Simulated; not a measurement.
Species: CCl3, net charge -1, singlet state. It need not be the lowest isomer of its formula. Whether it binds its extra electron was not tested at this geometry. 
Coordinates optimised at B3LYP-D3(BJ)/def2-TZVP:
```xyz
4

C      0.0197    -0.0080     0.7335
Cl    -0.0125     1.7298    -0.0672
Cl     1.4996    -0.8543    -0.1359
Cl    -1.4940    -0.8727    -0.0557
```
Charge -1, spin multiplicity 1.

Basis-set convergence of Hartree-Fock and CCSD correlation energies (hartree) with the program. Valence correlation only, unless marked. Spin-orbit coupling is left out. Non-relativistic. This anion needs diffuse functions, which these sets lack.

```json
[
 {"basis": "cc-pV(D+d)Z", "functions": "83", "E(HF)": "-1416.34762", "E(corr, CCSD)": "-0.59530"},
 {"basis": "cc-pV(T+d)Z", "functions": "147", "E(HF)": "-1416.40292", "E(corr, CCSD)": "-0.78800"},
 {"basis": "cc-pV(Q+d)Z", "functions": "247", "E(HF)": "[?]", "E(corr, CCSD)": "[?]"}
]
```

Task: Complete the blanks.

Result: 
- cc-pV(Q+d)Z, E(HF): -1416.41800
- cc-pV(Q+d)Z, E(corr, CCSD): -0.85395
